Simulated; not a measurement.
Input file:

```yaml
crystal:
  periodic: [false, false, false]
  atoms:
    - {symbol: Ge, position_ang: [0.029604, 0.044463, 0.319850]}
    - {symbol: N, position_ang: [-0.211968, -0.163340, -1.586014]}
    - {symbol: H, position_ang: [0.223287, -1.342290, 1.023310]}
    - {symbol: H, position_ang: [0.588787, 0.407746, -2.034362]}
basis:
  gaussian: {orbitals: cc-pVDZ}
magnetization: {spin_polarized: false, initial_magnetization: 3}
hamiltonian: {pseudopotentials: {relativity: scalar}}
correlation: {method: sc_nevpt2, electrons: outside_noble_gas, active_space: {window: {electrons: 5, orbitals: 4}}}
output: {forces: true}
```

```sh
$ dft run in.yaml --threads 1 --pin off --events-out ev --progress --plain --max-ram 2393MiB
```

Output:

```
553 factors; integrals over basis functions are off by at most 1.2e-3 eV
mean field evaluation 1: about -58448.1344 eV, gradient 1.3e1 eV
mean field evaluation 2: about -58448.1363 eV, gradient 1.3e1 eV
mean field evaluation 4: about -58449.1237 eV, gradient 3.3e0 eV
mean field evaluation 8: about -58449.2001 eV, gradient 1.8e-1 eV
mean field -58449.20183121 eV, -2147.9685490052 hartree, gradient 9.1e-6 eV, S^2 3.750000; 1 other end points of the search recorded, 0 dependent functions left out
reference -58449.20183121 eV, -2147.9685490052 hartree; 22, 19 occupied and 29, 32 virtual orbitals, 553 factors
state -58449.20183121 eV, -2147.9685490052 hartree
state -58449.20183121 eV, -2147.9685490052 hartree; corrected -58454.73117454 eV, -2148.1717486246 hartree
WARN: 1 active orbitals are nearly empty or full. The corrections depend on them more than the energy does, and are more stable in an active space without them
the calculation of the forces begins
Error: an active orbital is full or empty, and SC-NEVPT2 has no forces then: leave it out of the active space
```

The run gave no result to rely on (stopped by an error).

Ran on 1 thread of Intel Xeon, shared host: 10 s wall, 0.11 GiB peak host memory.
